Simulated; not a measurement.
The gradient vanishes at this geometry of [ethylene]+.

```xyz
6

C     -0.7104    -0.0422    -0.0051
C      0.7104     0.0422     0.0051
H     -1.3249     0.8530     0.1382
H     -1.2126    -1.0036    -0.1562
H      1.3249    -0.8530    -0.1382
H      1.2126     1.0036     0.1562
```
Charge +1, spin multiplicity 2.

### Question
A frequency calculation with PBE/def2-TZVP, unrestricted as run follows. What does it show?

### Answer
First-order saddle, 646i cm⁻¹. Harmonic wavenumbers (cm⁻¹): 646i, 815, 939, 1084, 1195, 1239, 1422, 1500, 3057, 3058, 3162, 3180. The lowest imaginary mode moves mainly H4, H3, H6, H5. Stepping along it and relaxing lowers the energy by 10.27 kJ/mol: the bonds are kept (that point against this one: C–C 1.38 against 1.42 Å; H–C–C–H torsions 34/146° against 0/180°), and the point group is then D2 (minimum). At the final point <S²> = 0.75.
